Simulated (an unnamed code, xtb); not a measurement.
# Ligand exchange: NaCl + CHF3S → NaSH + CClF3

Species: NaCl, singlet; CHF3S (trifluoromethanethiol) `FC(F)(F)S`, singlet; NaSH `[Na][SH]`, singlet; CClF3 `FC(F)(F)Cl`, singlet. The partners trade Cl for SH: Na–Cl and C–SH bonds give way to Na–SH and C–Cl.

Shapes, held fixed at every level: PBE0-D4/def2-TZVP. Programs: unnamed code, xtb 6.7.1. The zero-point and thermal change to 298 K, harmonic and unscaled (PBE0-D4/def2-TZVP), is -3.4 kJ/mol.

```
             level                    kind  ΔH(298 K) (kJ/mol)  less CCSD(T)/def2-TZVPP
          GFN0-xTB          semi-empirical               -98.7                   -182.9
       HF/def2-SVP            Hartree–Fock               +97.4                    +13.2
     HF/def2-TZVPP            Hartree–Fock               +97.3                    +13.1
 PBE-D4/def2-TZVPP                     GGA               +77.1                     -7.1
wB97M-V/def2-TZVPP  range-separated hybrid               +86.0                     +1.8
wB97X-V/def2-TZVPP  range-separated hybrid               +89.4                     +5.2
     CCSD/def2-SVP   coupled cluster or CI               +86.5                     +2.3
CCSD(T)/def2-TZVPP   coupled cluster or CI               +84.2                      0.0
```

The highest level, CCSD(T)/def2-TZVPP, gives ΔH(298 K) = +84.2 kJ/mol; the levels span -98.7 to +97.4. They disagree on the sign: 7 of 8 are positive. GFN0-xTB strays far from the other rows. The column of differences is taken from that level and isn't an error. No measured value is set beside it here. Correlated rows may include outer-core shells of Na, which these sets cover unevenly.

Run times: 28 timed runs behind this (inputs of 2 to 6 atoms), on 1 to 2 threads of various Intel Xeon processors (where recorded). Among them: PBE0-D4/def2-TZVP vibrational analysis in the unnamed code (4 runs), 4.3 to 49 s each on 2 threads. Each time covers all that its run computed. Some hosts were shared, and the unnamed code was a development build.
